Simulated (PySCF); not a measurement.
**Frontier levels across methods**

Compound: C₃H₇NO₂.
Structure used (PBE0-D3(BJ)/def2-SVP), in Å, numbered top down from 1:
```xyz
13
C3H7NO2 angstrom
C     -1.393    0.284    0.561
C     -0.422   -0.791    0.099
C      0.692   -0.267   -0.780
N      1.598    0.688   -0.056
O      1.792    0.491    1.121
O      2.098    1.568   -0.715
H     -2.211   -0.154    1.150
H     -1.842    0.817   -0.293
H     -0.888    1.025    1.199
H     -0.952   -1.564   -0.481
H      0.029   -1.298    0.966
H      0.336    0.283   -1.660
H      1.360   -1.073   -1.120
```

Basis pcSseg-1 throughout (PySCF), one geometry. The structure is a single PBE0-D3(BJ)/def2-SVP conformer in the gas phase; no vibrational or solvent corrections.

Problem. How do the orbital energies, the gap and the dipole change with the method?

Solution. 
```json
{"method": "B97-D", "kind": "GGA", "HOMO (eV)": "-6.76", "LUMO (eV)": "-2.74", "gap (eV)": "4.02", "μ (D)": "3.48", "SCF cycles": "16"}
{"method": "KT3", "kind": "GGA", "HOMO (eV)": "-6.86", "LUMO (eV)": "-2.68", "gap (eV)": "4.18", "μ (D)": "3.39", "SCF cycles": "16"}
{"method": "KT2", "kind": "GGA", "HOMO (eV)": "-6.90", "LUMO (eV)": "-2.68", "gap (eV)": "4.22", "μ (D)": "3.45", "SCF cycles": "16"}
{"method": "B3LYP", "kind": "global hybrid", "HOMO (eV)": "-8.27", "LUMO (eV)": "-1.97", "gap (eV)": "6.30", "μ (D)": "3.65", "SCF cycles": "15"}
{"method": "PBE0", "kind": "global hybrid", "HOMO (eV)": "-8.57", "LUMO (eV)": "-1.69", "gap (eV)": "6.89", "μ (D)": "3.69", "SCF cycles": "15"}
{"method": "mPW1PW91", "kind": "global hybrid", "HOMO (eV)": "-8.63", "LUMO (eV)": "-1.73", "gap (eV)": "6.89", "μ (D)": "3.71", "SCF cycles": "15"}
```

The HOMO spans 1.87 eV, from B97-D down to mPW1PW91, and the gap runs from 4.02 eV (B97-D) to 6.89 eV (mPW1PW91). Over the methods B97-D (0 %), KT3 (0 %), KT2 (0 %), B3LYP (20 %), PBE0 (25 %), mPW1PW91 (25 %), a straight line through the gap against the share of exact exchange rises by 1.09 eV for each 10 % (correlation coefficient 0.999). The dipole ranges from 3.39 D (KT3) to 3.71 D (mPW1PW91). This basis has no diffuse functions.

Wall time of the runs with 13 atoms in the input: PBE0/pcSseg-1 NMR shielding, 9.4 s; B3LYP/pcSseg-1 NMR shielding, 9.6 s; mPW1PW91/pcSseg-1 NMR shielding, 9.7 s; KT2/pcSseg-1 NMR shielding, 17 s; B97-D/pcSseg-1 NMR shielding, 17 s; KT3/pcSseg-1 NMR shielding, 17 s. They ran on one thread of Arm Neoverse V1. This isn't a like-for-like benchmark. The hosts were shared with other jobs.
